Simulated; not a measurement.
hcp Y

These are HSE06 (plane waves, PAW) values and carry that method's errors.

Run with plane-wave cutoff 500 eV, 2×2×3 k mesh (along the axes of the cell as run), Fermi–Dirac smearing 0.1 eV, cell of 64 sites, scalar-relativistic PAW data made under PBE.

Cell: relaxed at this level.

| Property | Result |
|---|---|
| vacancy formation energy | 1.97 eV |
| vacancy formation energy before relaxation | 2.11 eV |

Note: the k mesh is coarse; hybrids on metals are sensitive to the k mesh and can open a false gap; energies are extrapolated to zero smearing, and mesh and cell size move such values by some hundredths of an eV or more.
